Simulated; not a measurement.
# Elastic constant C33 of 1T (CdI2-type) ZrS₂ at several levels of theory

No measured value is used here.

```csv
level (code),value (GPa),cell (Å³/atom)
LDA,47.1,21.09
PBE,2.11,26.54
PBE-D3(BJ),45.6,21.81
r²SCAN,?,23.98
HSE06-D3(BJ),56.9,21.37
```

Problem. Fill in the missing entries.

Solution. 
- r²SCAN, value (GPa): 17.4

LDA: LDA has no dispersion term either, though it tends to give short spacings of layers, chains or molecules. PBE, r²SCAN: the cell comes from a level without a dispersion term, which matters for the spacing of layers, chains or molecules. PBE-D3(BJ), HSE06-D3(BJ): the dispersion coefficients are held fixed in the derivatives. Each level is taken at its own relaxed cell. Cutoffs differ between the levels. The program's density-functional and Hartree–Fock values are scalar-relativistic unless marked +SOC, with PAW data made under PBE.
